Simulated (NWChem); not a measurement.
Species: trifluoromethane (CHF₃); SMILES FC(F)F

Results from NWChem. Geometry: optimised at PBE0/def2-SVP. COSMO at PBE0/def2-SVP, default radii, gas-phase geometry; f = (ε − 1)/ε scales the surface charges.

| row | f | electrostatic solvation energy (kcal/mol) |
|---|---|---|
| ε = 2.4 | 0.5833 | -1.44 |
| ε = 7.6 | 0.8684 | withheld |
| ε = 20.7 | 0.9517 | -2.46 |
| ε = 37.5 | 0.9733 | -2.52 |
| ε = 46.7 | 0.9786 | -2.54 |

Q: Fit a straight line of the last column on the one before it, predict the withheld value, and compare with the run.

A: 
1. Means of the 4 shown rows: x = 0.87173, y = -2.240. Slope Σ(x − x̄)(y − ȳ)/Σ(x − x̄)² = -0.3088/0.1113 = -2.774; intercept 0.178.
2. The shown rows scatter about the line by 0.002 (root mean square); the largest residual is 0.00, at ε = 46.7.
3. At x = 0.8684 (ε = 7.6; inside the shown range) the line gives -2.23.
4. The run gives -2.22, +0.01 from the line.
